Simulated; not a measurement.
Molecule: C$_{6}$H$_{12}$N, charge 0, multiplicity 2. It need not be the lowest isomer of its formula. SMILES: N[C]1CCCCC1
Structure (B3LYP-D3(BJ)/def2-TZVP minimum search):
```
C
N 1 1.3997
H 2 1.0106 1 114.68
H 2 1.0106 3 111.08 1 -132.02
C 1 1.4932 2 116.25 3 42.20
H 5 1.0956 1 110.34 2 -45.52
H 5 1.1060 6 105.76 1 -118.73
C 1 1.4932 2 116.25 3 -172.48
H 8 1.0956 1 110.34 2 45.52
H 8 1.1060 9 105.76 1 118.73
C 8 1.5319 9 110.21 10 117.27
H 11 1.0927 8 109.84 9 -64.09
H 11 1.0944 12 107.02 8 -118.42
C 11 1.5289 12 110.36 13 -118.58
H 14 1.0929 11 110.17 12 58.52
H 14 1.0963 15 106.67 11 118.47
C 14 1.5289 15 110.17 16 118.47
H 17 1.0927 14 110.36 15 -58.52
H 17 1.0944 18 107.02 5 118.42
```
Charge 0, spin multiplicity 2.


Quantity: enthalpy of formation at 298 K (from the atomisation energy, B3LYP-D3(BJ)/def2-TZVP harmonic zero-point and thermal terms from the program, and the atoms' enthalpies of formation in the G2/97 table; no spin-orbit terms, and no core term in the frozen-core levels), in kcal/mol. Correlated levels leave the core frozen unless marked. UHF or UKS for open shells. Spin-orbit coupling is left out. Non-relativistic. The coupled-cluster limit lacks core correlation, which all-electron functionals hold. CBS marks a two-point X^-3 extrapolation of the correlation energy; Hartree-Fock from the larger set. [CCSD(T)-MP2]/basis is that difference in the basis named.

```tsv
level	program	enthalpy of formation at 298 K (kcal/mol)
HF/STO-3G	unnamed code	186.4
HF/6-31G	unnamed code	556.6
revPBE-D3(BJ)/def2-TZVPD	unnamed code + dftd3	17.0
r2SCAN-D3(BJ)/def2-TZVPD	unnamed code + dftd3	9.2
B3LYP/def2-TZVPD	unnamed code	28.6
PBE0-D3(BJ)/def2-TZVP	unnamed code + dftd3	-5.5
BHLYP/def2-TZVPD	unnamed code	69.4
HSE06/def2-TZVPD	unnamed code	0.9
CAM-B3LYP/def2-TZVPD	unnamed code	12.7
CCSD/cc-pVDZ	unnamed code	165.8
CCSD(T)/STO-3G	unnamed code	-13.9
CCSD(T)/6-31G	unnamed code	264.1
CCSD(T)/cc-pVDZ	unnamed code	148.4
RI-MP2/CBS(cc-pVTZ,cc-pVQZ)+[CCSD(T)-MP2]/cc-pVDZ	unnamed code	16.6
RI-MP2/CBS(cc-pVTZ,cc-pVQZ)+[CCSD(T)-MP2]/cc-pVTZ	unnamed code	17.4
```
